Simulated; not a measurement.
**SiC+ (doublet): trial inputs and their diagnosis**

1 input is run for SiC+ (doublet) as typed; the log has to tell whether the result can be used and what must change.

Computed with an electronic-structure code, Gaussian basis. Level: the settings change from run to run.

18 further runs of the same task are left out: 8 that didn't finish, 10 set aside as unsound or not needed.

### 1 The geometry

The geometry is a PBE0/def2-TZVP stationary point (not a proven minimum) of the parent state, kept for this charge and spin.

2 atoms, charge 1, spin multiplicity 2.

Atoms are counted from 1 here; the program's logs count them from 0.

Bond lengths: Si1–C2 1.710 Å.

### 2 Input 1

in.yaml reads:

```yaml
crystal:
  periodic: [false, false, false]
  atoms:
    - {symbol: Si, position_ang: [0.000000, 0.000000, 0.000000]}
    - {symbol: C, position_ang: [0.000000, 0.000000, 1.709998]}
basis:
  gaussian: {orbitals: aug-cc-pVDZ}
total_charge: 1
magnetization: {spin_polarized: true, initial_magnetization: 2}
hamiltonian: {xc: hf}
accuracy: high
output: {forces: true, orbitals: {seedname: orbitals}}
```

On the command line:

```bash
dft run in.yaml --threads 1 --pin off --events-out ev --progress --plain --max-ram 2393MiB
```

What it wrote:

```text
Error: a molecule whose nuclei and cores have a total charge of 20 cannot have a net charge of 1 together with 2 unpaired electrons
```

It took 0.03 s on 1 thread of Arm Neoverse V2, shared host.

Diagnosis: The run was refused. The number of unpaired electrons doesn't fit the electron count. To mend it, make charge and initial_magnetization agree.

### 3 Summary

```csv
input,level,ended,cause,time
1,HF/aug-cc-pVDZ,refused,the number of unpaired electrons doesn't fit the electron count,0.03 s
```

1 refused.
